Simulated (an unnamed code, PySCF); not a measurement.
Molecule: C2H3S, net charge 0, doublet state. SMILES: [CH]1CS1
Geometry: optimised at B3LYP-D3(BJ)/def2-TZVP (unnamed code).

Property: size of the dipole moment, in D. Conventions: open shells spin-unrestricted; 6-311+G** with 5d, 6d on Na to Ar in the unnamed code; spin-orbit terms left out; LANL2DZ with its own core potentials from Na on; non-relativistic; 6-31G* and kin with 6d, 5d where marked; dispersion terms only where a functional's name holds one. First-principles rows: single points at B3LYP-D3(BJ) geometries (unnamed code).

```
level               program  size of the dipole moment (D)
------------------  -------  -----------------------------
SVWN5/6-31G*        unnamed                           1.44
PBE/STO-3G          unnamed                           0.69
PBE/3-21G           unnamed                           1.49
PBE/def2-SVP        unnamed                           1.24
PBE/6-311+G**       unnamed                           1.39
BP86/6-31G* (5d)      PySCF                           1.45
B3LYP/3-21G         unnamed                           1.57
B3LYP/LANL2DZ       unnamed                           1.70
B3LYP/6-31G*        unnamed                           1.52
B3LYP/6-31+G*       unnamed                           1.51
B3LYP/6-31G**       unnamed                           1.51
B3LYP/6-311+G**     unnamed                           1.45
M06-2X/6-311+G**      PySCF                           1.50
B3PW91/6-31G* (5d)    PySCF                           1.55
```

No value to compare with is used here. The 14 habitual levels span 0.69 (PBE/STO-3G) to 1.70 D (B3LYP/LANL2DZ).

The levels are drawn from those run, B3LYP/6-31G* more often than the rest, none by its result; left out are runs that failed, that the program found above a lower state of the same kind, or whose <S^2> lies over 0.5 above the pure value.
